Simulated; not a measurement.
## Molecular dynamics of ClH4NSi

input.yaml

```yaml
crystal:
  periodic: [false, false, false]
  atoms:
    - { symbol: Si, position_ang: [-0.5618, -0.2202, 0.1221] }
    - { symbol: H, position_ang: [0.6049, 0.782, 1.195] }
    - { symbol: "N", position_ang: [0.6983, 0.3043, -0.8134] }
    - { symbol: H, position_ang: [1.0774, 0.8908, 0.3393] }
    - { symbol: H, position_ang: [-1.9201, 0.2676, 0.3173] }
    - { symbol: Cl, position_ang: [-0.7173, -2.1704, 0.6504] }
    - { symbol: H, position_ang: [0.8187, 0.1458, -1.8108] }
magnetization:
  spin_polarized: true
basis:
  gaussian: { orbitals: "6-31G*" }
hamiltonian:
  xc: b3lyp
md:
  timestep: 0.5
  n_steps: 150
  ensemble: nve
  temperature: 100.0
  initial_velocities: maxwell_boltzmann
  seed: 243667
```

Run as:

```bash
$ dft run input.yaml --threads 1 --pin off --max-ram 2048MiB --backend cpu --events-out ev --progress --plain --runs-dir out
```

It starts from a rough guess of a transition structure, not a stationary point.

Output, in part (one step line in 3, the closing report, with atoms numbered from 0):

```
md step     0: t =     0.00 fs  T =   100.0 K  F+E_penalty+E_count = -21953.43607093 eV  E_kin = 0.064630 eV  conserved = -21953.37144094 eV  (28 SCF iters)
md step     3: t =     1.50 fs  T =   195.3 K  F+E_penalty+E_count = -21953.49759323 eV  E_kin = 0.126192 eV  conserved = -21953.37140118 eV  (28 SCF iters)
md step     6: t =     3.00 fs  T =   642.0 K  F+E_penalty+E_count = -21953.78502783 eV  E_kin = 0.414919 eV  conserved = -21953.37010911 eV  (28 SCF iters)
md step     9: t =     4.50 fs  T =  1666.6 K  F+E_penalty+E_count = -21954.44977909 eV  E_kin = 1.077094 eV  conserved = -21953.37268531 eV  (27 SCF iters)
md step    12: t =     6.00 fs  T =  2677.4 K  F+E_penalty+E_count = -21955.11487801 eV  E_kin = 1.730424 eV  conserved = -21953.38445397 eV  (28 SCF iters)
md step    15: t =     7.50 fs  T =  3452.2 K  F+E_penalty+E_count = -21955.59909479 eV  E_kin = 2.231176 eV  conserved = -21953.36791914 eV  (26 SCF iters)
md step    18: t =     9.00 fs  T =  5067.7 K  F+E_penalty+E_count = -21956.66606354 eV  E_kin = 3.275231 eV  conserved = -21953.39083205 eV  (26 SCF iters)
md step    21: t =    10.50 fs  T =  4352.0 K  F+E_penalty+E_count = -21956.19021568 eV  E_kin = 2.812730 eV  conserved = -21953.37748600 eV  (26 SCF iters)
md step    24: t =    12.00 fs  T =  3132.5 K  F+E_penalty+E_count = -21955.39443575 eV  E_kin = 2.024527 eV  conserved = -21953.36990920 eV  (26 SCF iters)
md step    27: t =    13.50 fs  T =  2943.8 K  F+E_penalty+E_count = -21955.27214197 eV  E_kin = 1.902564 eV  conserved = -21953.36957781 eV  (27 SCF iters)
md step    30: t =    15.00 fs  T =  3828.0 K  F+E_penalty+E_count = -21955.85194129 eV  E_kin = 2.474063 eV  conserved = -21953.37787802 eV  (26 SCF iters)
md step    33: t =    16.50 fs  T =  4008.8 K  F+E_penalty+E_count = -21955.98548802 eV  E_kin = 2.590872 eV  conserved = -21953.39461571 eV  (26 SCF iters)
md step    36: t =    18.00 fs  T =  2780.4 K  F+E_penalty+E_count = -21955.15514578 eV  E_kin = 1.796975 eV  conserved = -21953.35817100 eV  (27 SCF iters)
md step    39: t =    19.50 fs  T =  3746.4 K  F+E_penalty+E_count = -21955.81487856 eV  E_kin = 2.421285 eV  conserved = -21953.39359345 eV  (27 SCF iters)
md step    42: t =    21.00 fs  T =  2702.3 K  F+E_penalty+E_count = -21955.11939744 eV  E_kin = 1.746500 eV  conserved = -21953.37289764 eV  (27 SCF iters)
md step    45: t =    22.50 fs  T =  1947.3 K  F+E_penalty+E_count = -21954.62811044 eV  E_kin = 1.258546 eV  conserved = -21953.36956405 eV  (27 SCF iters)
md step    48: t =    24.00 fs  T =  2411.8 K  F+E_penalty+E_count = -21954.93097779 eV  E_kin = 1.558720 eV  conserved = -21953.37225801 eV  (27 SCF iters)
md step    51: t =    25.50 fs  T =  3442.5 K  F+E_penalty+E_count = -21955.60999847 eV  E_kin = 2.224888 eV  conserved = -21953.38511022 eV  (26 SCF iters)
md step    54: t =    27.00 fs  T =  2731.2 K  F+E_penalty+E_count = -21955.14492981 eV  E_kin = 1.765162 eV  conserved = -21953.37976775 eV  (25 SCF iters)
md step    57: t =    28.50 fs  T =  3055.3 K  F+E_penalty+E_count = -21955.35840253 eV  E_kin = 1.974652 eV  conserved = -21953.38375058 eV  (25 SCF iters)
md step    60: t =    30.00 fs  T =  3983.9 K  F+E_penalty+E_count = -21955.96107311 eV  E_kin = 2.574811 eV  conserved = -21953.38626251 eV  (26 SCF iters)
md step    63: t =    31.50 fs  T =  2886.6 K  F+E_penalty+E_count = -21955.23946222 eV  E_kin = 1.865607 eV  conserved = -21953.37385542 eV  (28 SCF iters)
md step    66: t =    33.00 fs  T =  2011.4 K  F+E_penalty+E_count = -21954.67067687 eV  E_kin = 1.299960 eV  conserved = -21953.37071733 eV  (29 SCF iters)
md step    69: t =    34.50 fs  T =  2096.6 K  F+E_penalty+E_count = -21954.72634123 eV  E_kin = 1.355041 eV  conserved = -21953.37130001 eV  (28 SCF iters)
md step    72: t =    36.00 fs  T =  2934.0 K  F+E_penalty+E_count = -21955.27732820 eV  E_kin = 1.896274 eV  conserved = -21953.38105411 eV  (27 SCF iters)
md step    75: t =    37.50 fs  T =  2680.8 K  F+E_penalty+E_count = -21955.11591992 eV  E_kin = 1.732611 eV  conserved = -21953.38330920 eV  (27 SCF iters)
md step    78: t =    39.00 fs  T =  3286.5 K  F+E_penalty+E_count = -21955.50684870 eV  E_kin = 2.124057 eV  conserved = -21953.38279166 eV  (27 SCF iters)
md step    81: t =    40.50 fs  T =  4313.6 K  F+E_penalty+E_count = -21956.17760302 eV  E_kin = 2.787873 eV  conserved = -21953.38972997 eV  (26 SCF iters)
md step    84: t =    42.00 fs  T =  2761.6 K  F+E_penalty+E_count = -21955.15825249 eV  E_kin = 1.784844 eV  conserved = -21953.37340875 eV  (29 SCF iters)
md step    87: t =    43.50 fs  T =  1700.1 K  F+E_penalty+E_count = -21954.46561048 eV  E_kin = 1.098775 eV  conserved = -21953.36683563 eV  (28 SCF iters)
md step    90: t =    45.00 fs  T =  2396.4 K  F+E_penalty+E_count = -21954.92122438 eV  E_kin = 1.548774 eV  conserved = -21953.37245088 eV  (28 SCF iters)
md step    93: t =    46.50 fs  T =  3937.1 K  F+E_penalty+E_count = -21955.92380959 eV  E_kin = 2.544558 eV  conserved = -21953.37925170 eV  (27 SCF iters)
md step    96: t =    48.00 fs  T =  4448.7 K  F+E_penalty+E_count = -21956.27917552 eV  E_kin = 2.875225 eV  conserved = -21953.40395058 eV  (26 SCF iters)
md step    99: t =    49.50 fs  T =  2433.1 K  F+E_penalty+E_count = -21954.91771710 eV  E_kin = 1.572518 eV  conserved = -21953.34519954 eV  (27 SCF iters)
md step   102: t =    51.00 fs  T =  3983.2 K  F+E_penalty+E_count = -21955.97279151 eV  E_kin = 2.574371 eV  conserved = -21953.39842004 eV  (26 SCF iters)
md step   105: t =    52.50 fs  T =  3348.9 K  F+E_penalty+E_count = -21955.53880599 eV  E_kin = 2.164397 eV  conserved = -21953.37440931 eV  (27 SCF iters)
md step   108: t =    54.00 fs  T =  2524.9 K  F+E_penalty+E_count = -21955.00255786 eV  E_kin = 1.631825 eV  conserved = -21953.37073294 eV  (28 SCF iters)
md step   111: t =    55.50 fs  T =  2538.1 K  F+E_penalty+E_count = -21955.01209444 eV  E_kin = 1.640399 eV  conserved = -21953.37169504 eV  (28 SCF iters)
md step   114: t =    57.00 fs  T =  3213.8 K  F+E_penalty+E_count = -21955.45209598 eV  E_kin = 2.077058 eV  conserved = -21953.37503833 eV  (27 SCF iters)
md step   117: t =    58.50 fs  T =  3788.0 K  F+E_penalty+E_count = -21955.83501039 eV  E_kin = 2.448206 eV  conserved = -21953.38680421 eV  (26 SCF iters)
md step   120: t =    60.00 fs  T =  2266.0 K  F+E_penalty+E_count = -21954.84836947 eV  E_kin = 1.464530 eV  conserved = -21953.38383945 eV  (26 SCF iters)
md step   123: t =    61.50 fs  T =  1958.0 K  F+E_penalty+E_count = -21954.64468088 eV  E_kin = 1.265426 eV  conserved = -21953.37925439 eV  (26 SCF iters)
md step   126: t =    63.00 fs  T =  3219.3 K  F+E_penalty+E_count = -21955.46934281 eV  E_kin = 2.080640 eV  conserved = -21953.38870264 eV  (27 SCF iters)
md step   129: t =    64.50 fs  T =  2259.0 K  F+E_penalty+E_count = -21954.83371383 eV  E_kin = 1.459974 eV  conserved = -21953.37374012 eV  (27 SCF iters)
md step   132: t =    66.00 fs  T =  1515.6 K  F+E_penalty+E_count = -21954.34996055 eV  E_kin = 0.979520 eV  conserved = -21953.37044023 eV  (28 SCF iters)
md step   135: t =    67.50 fs  T =  1800.4 K  F+E_penalty+E_count = -21954.53317839 eV  E_kin = 1.163572 eV  conserved = -21953.36960685 eV  (28 SCF iters)
md step   138: t =    69.00 fs  T =  3180.5 K  F+E_penalty+E_count = -21955.43347508 eV  E_kin = 2.055558 eV  conserved = -21953.37791718 eV  (27 SCF iters)
md step   141: t =    70.50 fs  T =  3604.3 K  F+E_penalty+E_count = -21955.73274248 eV  E_kin = 2.329480 eV  conserved = -21953.40326217 eV  (27 SCF iters)
md step   144: t =    72.00 fs  T =  3369.3 K  F+E_penalty+E_count = -21955.54594091 eV  E_kin = 2.177597 eV  conserved = -21953.36834398 eV  (27 SCF iters)
md step   147: t =    73.50 fs  T =  5337.4 K  F+E_penalty+E_count = -21956.84236789 eV  E_kin = 3.449560 eV  conserved = -21953.39280806 eV  (28 SCF iters)
md step   150: t =    75.00 fs  T =  4362.1 K  F+E_penalty+E_count = -21956.19302885 eV  E_kin = 2.819202 eV  conserved = -21953.37382729 eV  (29 SCF iters)
Total energy: -21956.19324291 eV, -806.8752192345 hartree
Atom 0 at    -0.622261    -0.143109     0.241366 Å, force     1.663555     1.316525     1.233317 eV/Å
Atom 1 at    -0.115583     0.642130     1.454538 Å, force    -0.740856    -0.752001    -0.170738 eV/Å
Atom 2 at     0.674374     0.201899    -0.794375 Å, force     4.956772     1.454335     0.578727 eV/Å
Atom 3 at     1.876201     0.440088    -0.470992 Å, force    -5.316471    -1.137530    -1.233509 eV/Å
Atom 4 at    -1.868544     0.450080    -0.266916 Å, force    -0.312173    -0.386294    -0.134104 eV/Å
Atom 5 at    -0.657252    -2.178120     0.580027 Å, force    -0.562067    -0.415824     0.259819 eV/Å
Atom 6 at     0.594074     0.100446    -1.788271 Å, force     0.311240    -0.079210    -0.533513 eV/Å
Dipole moment:     0.186078     0.309666    -0.278065 e Å
```

The run went to its last step. The conserved energy stayed within 4.9 meV per atom of its start (net change -0.34 meV per atom), so there is no drift, though single steps change it by up to 36 meV in the whole system, a sign of fast motions only just resolved. The system heated up, since it started high on the potential surface and ran downhill. A run of 0.075 ps of so small a system gives no equilibrium averages. The orbitals stay closed-shell, which can raise the energy where a bond breaks towards radicals; this wasn't checked here.

The step under study would form H2–H4 and break Si1–H2, N3–H4. These pairs go: H2–H4 0.98 → 2.78 Å, Si1–H2 1.88 → 1.53 Å, N3–H4 1.35 → 1.27 Å. In the last frame they stand as before the step (other bonds may differ from the relaxed reactants and products). These pairs come and go: their bonding changes 14 times, last at 68 of 75 fs, so the outcome isn't settled. It ends as one piece, ClH4NSi. Pairs count as bonded within 1.25 times the sum of covalent radii (0.12 Å more for H–H).

Last frame:

```xyz
7
Properties=species:S:1:pos:R:3
Si -0.622 -0.143 0.241
H -0.116 0.642 1.454
N 0.674 0.202 -0.794
H 1.876 0.440 -0.471
H -1.869 0.450 -0.267
Cl -0.657 -2.178 0.580
H 0.594 0.100 -1.788
```

Run time: 3.5 min on 1 thread of AMD EPYC 9R45 96-Core Processor (Zen 5), with other jobs on the host, peak memory 0.17 GiB.
